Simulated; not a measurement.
**UHF/6-311G(d,p) (sfX2C, start density atoms) run of C3HO (SMILES [CH]=C=C=O)**

Aim: the energy difference between two shapes of C3HO at UHF/6-311G** (sfX2C, start density atoms), from 2 runs. 

The calculation is run with an electronic-structure code.

5 further runs of the same task are left out: 1 that didn't finish, 4 set aside as unsound or not needed. Runs told in other sessions of the task aren't counted.

## 1. The molecule

C3HO: 5 atoms, total charge 0, spin state doublet. SMILES: `[CH]=C=C=O`. The coordinates come from a GFN2-xTB relaxation.

Bond lengths: C1–C2 1.252 Å, C2–C3 1.300 Å, C3–O4 1.172 Å, C1–H5 1.057 Å. Angles: C1–C2–C3 162.3°, C2–C3–O4 169.4°, C2–C1–H5 146.6°.

## 2. Energy and forces at UHF/6-311G(d,p) (sfX2C, start density atoms)

File run.yaml:

```yaml
crystal:
  periodic: [false, false, false]
  atoms:
    - symbol: C
      position_ang: [-0.223530, 1.255810, -0.274060]
    - symbol: C
      position_ang: [-0.061950, 0.034640, -0.050480]
    - symbol: C
      position_ang: [0.402120, -1.089620, 0.408370]
    - symbol: O
      position_ang: [0.664770, -2.192990, 0.702840]
    - symbol: H
      position_ang: [-0.781410, 1.992160, -0.786660]
basis:
  gaussian:
    orbitals: 6-311G_st__st_.json
magnetization:
  spin_polarized: true
  initial_magnetization: 1
hamiltonian:
  xc: hf
  pseudopotentials:
    relativity: scalar
output:
  forces: true
```

The basis set 6-311G** is read from a file made from the Basis Set Exchange's data (not shown).

Launch:

```console
dft run run.yaml --threads 1 --pin off --max-ram 2610MiB --events-out events.jsonl --progress --plain --runs-dir runs
```

Log:

```text
Warning: RAYON_NUM_THREADS=1 ignored (pool sized by the plan → 1); use --threads N
Functional definition: HF
  name "HF"
  exchange = exact_x
  correlation = 0
631 factors; integrals over basis functions are off by at most 1.1e-3 eV
mean field evaluation 1: about -5141.9237 eV, gradient 2.2e1 eV
mean field evaluation 2: about -5141.9418 eV, gradient 2.2e1 eV
mean field evaluation 4: about -5144.2434 eV, gradient 3.6e0 eV
mean field evaluation 8: about -5144.4484 eV, gradient 5.1e-1 eV
mean field evaluation 16: about -5144.5470 eV, gradient 2.4e-3 eV
mean field evaluation 32: about -5143.7986 eV, gradient 4.8e0 eV
mean field evaluation 64: about -5144.1771 eV, gradient 2.6e-1 eV
mean field evaluation 96: about -5144.5296 eV, gradient 7.9e-1 eV
mean field evaluation 128: about -5143.7800 eV, gradient 5.9e-1 eV
mean field evaluation 160: about -5144.5470 eV, gradient 1.3e-3 eV
mean field -5144.54700080 eV, -189.0586151801 hartree, gradient 7.6e-6 eV, S^2 1.114637; 4 other end points of the search recorded, 0 dependent functions left out
the calculation of the forces begins
reference -5144.54700080 eV, -189.0586151801 hartree; 14, 13 occupied and 64, 65 virtual orbitals, 631 factors
Total energy: -5144.54700080 eV, -189.0586151801 hartree
Relativity: scalar
Atom 0 at    -0.223530     1.255810    -0.274060 Å, force     0.116637     0.715558     0.039036 eV/Å
Atom 1 at    -0.061950     0.034640    -0.050480 Å, force     0.064552    -0.756213     0.099259 eV/Å
Atom 2 at     0.402120    -1.089620     0.408370 Å, force     0.544760    -2.229036     0.620003 eV/Å
Atom 3 at     0.664770    -2.192990     0.702840 Å, force    -0.505785     2.080453    -0.568418 eV/Å
Atom 4 at    -0.781410     1.992160    -0.786660 Å, force    -0.220163     0.189238    -0.189880 eV/Å
Dipole moment:    -0.178998     0.486730    -0.182627 e Å
```

Wall time 3.3 s (1 thread of Arm Neoverse V2, shared host).

## 3. The distorted shape at the same level

File run.yaml:

```yaml
crystal:
  periodic: [false, false, false]
  atoms:
    - symbol: C
      position_ang: [-0.205028, 1.271073, -0.267333]
    - symbol: C
      position_ang: [-0.071095, 0.043911, -0.065529]
    - symbol: C
      position_ang: [0.415838, -1.106676, 0.393693]
    - symbol: O
      position_ang: [0.649661, -2.205015, 0.684513]
    - symbol: H
      position_ang: [-0.752884, 1.960498, -0.774294]
basis:
  gaussian:
    orbitals: 6-311G_st__st_.json
magnetization:
  spin_polarized: true
  initial_magnetization: 1
hamiltonian:
  xc: hf
  pseudopotentials:
    relativity: scalar
output:
  forces: true
```

The basis set 6-311G** is read from a file made from the Basis Set Exchange's data (not shown).

Launch:

```console
dft run run.yaml --threads 1 --pin off --max-ram 2610MiB --events-out events.jsonl --progress --plain --runs-dir runs
```

Log (excerpt; [...] marks lines left out):

```text
Warning: RAYON_NUM_THREADS=1 ignored (pool sized by the plan → 1); use --threads N
[... 2 set-up lines as earlier in the session ...]
[...]
631 factors; integrals over basis functions are off by at most 1.2e-3 eV
[...]
mean field -5144.49415305 eV, -189.0566730614 hartree, gradient 2.2e-5 eV, S^2 1.098543; 2 other end points of the search recorded, 0 dependent functions left out
[...]
reference -5144.49415305 eV, -189.0566730614 hartree; 14, 13 occupied and 64, 65 virtual orbitals, 631 factors
Total energy: -5144.49415305 eV, -189.0566730614 hartree
Relativity: scalar
Atom 0 at    -0.205028     1.271073    -0.267333 Å, force     1.113006    -0.817436     0.898710 eV/Å
Atom 1 at    -0.071095     0.043911    -0.065529 Å, force     0.594178    -2.065702     0.529026 eV/Å
Atom 2 at     0.415838    -1.106676     0.393693 Å, force    -0.176962     0.114084     0.102459 eV/Å
Atom 3 at     0.649661    -2.205015     0.684513 Å, force    -0.297284     1.139260    -0.447600 eV/Å
Atom 4 at    -0.752884     1.960498    -0.774294 Å, force    -1.232938     1.629793    -1.082596 eV/Å
Dipole moment:    -0.157765     0.444587    -0.171467 e Å
```

Wall time 3 s (1 thread of Arm Neoverse V2, shared host).

## 4. Summary of results

Level: UHF/6-311G** (sfX2C, start density atoms).

```
                                 quantity          value
                first shape: total energy  -189.05862 Eh
               first shape: dipole moment         2.64 D
                        first shape: ⟨S²⟩          1.115
    first shape: largest force on an atom     2.377 eV/Å
            distorted shape: total energy  -189.05667 Eh
           distorted shape: dipole moment         2.41 D
                    distorted shape: ⟨S²⟩          1.099
distorted shape: largest force on an atom     2.313 eV/Å
   energy change with the atoms displaced       0.053 eV
```

**Reading.** With the atoms displaced the energy rises by 0.05 eV (1.2 kcal/mol). The first shape isn't relaxed at this level, so the change isn't measured from a minimum. The largest force (first shape) is 2.38 eV/Å: the shape isn't a stationary point for this species at this level. ⟨S²⟩ (first shape) is 1.11 where a pure doublet has 0.75: the reference is spin-contaminated. ⟨S²⟩ (distorted shape) is 1.10 where a pure doublet has 0.75: the reference is spin-contaminated. Mulliken charges (distorted shape) run from -0.31 on O4 to +0.35 on C3; they depend strongly on the basis.
